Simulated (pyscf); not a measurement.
## Four-centre exchange: H₂Al–Cl + HCl → HCl + H₂Al–Cl

Gas phase, singlet surface, charge 0. Bonds broken: Cl1–Al2, Cl5–H6. Bonds formed: Cl1–H6, Al2–Cl5. Single points on ωB97X-D3(BJ)/def2-SVP structures (PySCF, gas phase). MP2 and CC: frozen core, UHF for open shells. ΔMP2 is the change of the MP2 total energy from the triple- to the quadruple-zeta basis.

Transition state (Å):

```xyz
6

Cl    -0.4906     0.8250     1.2836
Al    -1.8974    -0.4635    -0.0418
H     -1.7864    -1.9721     0.3864
H     -3.1950     0.3561    -0.3819
Cl    -0.2415     0.0258    -1.5956
H      0.0203     0.6496    -0.1850
```

One imaginary mode, 664i cm⁻¹; descent along it reached the two sides named, in the forms told below.

```json
[
 {"bond": "Cl1–Al2", "change": "breaks", "reactant side (Å)": "2.150", "saddle": "2.323", "product side": "2.6"},
 {"bond": "Cl5–H6", "change": "breaks", "reactant side (Å)": "1.296", "saddle": "1.564", "product side": "2.528"},
 {"bond": "Cl1–H6", "change": "forms", "reactant side (Å)": "2.529", "saddle": "1.565", "product side": "1.296"},
 {"bond": "Al2–Cl5", "change": "forms", "reactant side (Å)": "2.6", "saddle": "2.323", "product side": "2.150"}
]
```

Electronic energies relative to the separated reactants (kJ/mol):

```json
[
 {"level": "ωB97X-D3(BJ)/def2-TZVP", "barrier": "-17.1", "reaction energy": "0.0", "reverse barrier": "-17.1"},
 {"level": "PBE/def2-TZVP", "barrier": "-28.4", "reaction energy": "0.0", "reverse barrier": "-28.4"},
 {"level": "r²SCAN/def2-TZVP", "barrier": "-26.8", "reaction energy": "0.0", "reverse barrier": "-26.8"},
 {"level": "B3LYP-D3(BJ)/def2-TZVP", "barrier": "-11.9", "reaction energy": "0.0", "reverse barrier": "-11.9"},
 {"level": "PBE0-D3(BJ)/def2-TZVP", "barrier": "-24.1", "reaction energy": "0.0", "reverse barrier": "-24.1"},
 {"level": "M06-2X/def2-TZVP", "barrier": "-10.5", "reaction energy": "0.0", "reverse barrier": "-10.5"},
 {"level": "ωB97M-D3(BJ)/def2-TZVP", "barrier": "-5.2", "reaction energy": "0.0", "reverse barrier": "-5.2"},
 {"level": "HF/def2-TZVP", "barrier": "58.4", "reaction energy": "0.0", "reverse barrier": "58.4"},
 {"level": "MP2/def2-QZVPP", "barrier": "-10.9", "reaction energy": "0.0", "reverse barrier": "-10.9"},
 {"level": "CCSD/def2-TZVPP", "barrier": "12.3", "reaction energy": "0.0", "reverse barrier": "12.3"},
 {"level": "CCSD(T)/def2-TZVPP", "barrier": "1.3", "reaction energy": "0.0", "reverse barrier": "1.3"},
 {"level": "CCSD(T)/def2-TZVPP + ΔMP2(QZVPP)", "barrier": "-0.9", "reaction energy": "0.0", "reverse barrier": "-0.9"}
]
```

With CCSD(T)/def2-TZVPP + ΔMP2(QZVPP) energies and thermal terms (ideal gas, 1 atm, RRHO with modes under 100 cm⁻¹ raised to 100, one conformer, R ln 2 for chiral ones without a mode under 150 cm⁻¹), in kJ/mol:

| T (K) | ΔH‡ | ΔG‡ | ΔH | ΔG |
|---|---|---|---|---|
| 298 | -6.4 | 37.2 | 0.0 | 0.0 |
| 600 | -6.2 | 81.4 | 0.0 | 0.0 |
| 900 | -4.4 | 124.9 | 0.0 | 0.0 |
| 1200 | -2.2 | 167.6 | 0.0 | 0.0 |

On the reactant side the descent ends in an adduct with a Al–Cl contact, 43.7 kJ/mol under the separated species and 26.6 kJ/mol under the saddle at ωB97X-D3(BJ)/def2-TZVP. On the product side the descent ends in an adduct with a Al–Cl contact, 43.7 kJ/mol under the separated species and 26.6 kJ/mol under the saddle at ωB97X-D3(BJ)/def2-TZVP. At ωB97X-D3(BJ), PBE, r²SCAN, B3LYP-D3(BJ), PBE0-D3(BJ), M06-2X, ωB97M-D3(BJ), MP2, CCSD(T)/def2-TZVPP + ΔMP2(QZVPP) (but not CCSD(T)/def2-TZVPP alone) the saddle lies under the separated reactants, which points to a path from their complex (located at ωB97X-D3(BJ) alone). At ωB97X-D3(BJ), PBE, r²SCAN, B3LYP-D3(BJ), PBE0-D3(BJ), M06-2X, ωB97M-D3(BJ), MP2, CCSD(T)/def2-TZVPP + ΔMP2(QZVPP) (but not CCSD(T)/def2-TZVPP alone) the saddle lies under the separated products, which points to a path from their complex (located at ωB97X-D3(BJ) alone). What is counted as formed (Al–Cl) is already present as a longer contact in the reactant adduct; forming that adduct is a step of its own. What is counted as broken (Al–Cl) persists as a longer contact in the product adduct; parting that adduct is a step of its own. One saddle was located; it need not be the lowest between these sides. The CCSD(T) − MP2 part came from the unnamed code, without density fitting, on the same reference.
